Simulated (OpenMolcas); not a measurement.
# C3H4F2 (SMILES C/C(F)=C\F): methods side by side

C3H4F2 has 9 atoms, charge 0, and is taken as a singlet. As SMILES, `C/C(F)=C\F`. The shape is that of a PBE0-D4/def2-TZVP optimisation.

```xyz
9

C    -0.0836   -0.9056   -0.7071
C     0.4636    0.1938    0.1109
F     1.8039    0.3066    0.0672
C    -0.1908    1.0618    0.8647
F    -1.5259    1.0182    0.9628
H    -1.1689   -0.9341   -0.6233
H     0.3243   -1.8647   -0.3768
H     0.1890   -0.7701   -1.7573
H     0.2769    1.8479    1.4419
```

Quantity: the energy change with the C2–C4 bond stretched from 1.323 to 1.521 Å, in eV. The values are calculated.

```
                                            level                   kind     program  value (eV)  less CCSD(T)/6-31G*  CPU time (all runs)
   HF/6-31G* (spherical functions) (unrestricted)           Hartree–Fock  OpenMolcas        0.83                +0.12                 12 s
  SVWN5/6-31G* (spherical functions) (restricted)                    LDA  OpenMolcas        0.76                +0.05                 50 s
   BLYP/6-31G* (spherical functions) (restricted)                    GGA  OpenMolcas        0.61                -0.10                 69 s
    PBE/6-31G* (spherical functions) (restricted)                    GGA  OpenMolcas        0.64                -0.07                 63 s
  M06-L/6-31G* (spherical functions) (restricted)               meta-GGA  OpenMolcas        0.79                +0.08                 87 s
  B3LYP/6-31G* (spherical functions) (restricted)          global hybrid  OpenMolcas        0.79                +0.08                 65 s
 M06-2X/6-31G* (spherical functions) (restricted)        hybrid meta-GGA  OpenMolcas        0.90                +0.19                 74 s
 B2PLYP/6-31G* (spherical functions) (restricted)          double hybrid  OpenMolcas        0.79                +0.08                 49 s
    MP2/6-31G* (spherical functions) (restricted)    perturbation theory  OpenMolcas        0.76                +0.05                 13 s
CCSD(T)/6-31G* (spherical functions) (restricted)  coupled cluster or CI  OpenMolcas        0.71                 0.00              2.4 min
```

CCSD(T)/6-31G* (spherical functions) (restricted) is the highest level here, not the true value. The first shape isn't each level's own minimum. The values span 0.61 to 0.90 eV. Spin contamination of the reference (⟨S²⟩ at least 0.1 too high) touches HF/6-31G*. CPU times are rough (shared hosts, several kinds of processor): they show what a rung costs within a factor of a few.

Cost: 20 timed runs behind this (inputs of 9 atoms) took 4.8 to 83 s of wall time each (median 32 s), on one thread of AMD EPYC 7R43 (Zen 3) or Arm Neoverse V2. Launch command of the longest: `pymolcas job.input > job.log`. The machines were shared with other jobs.
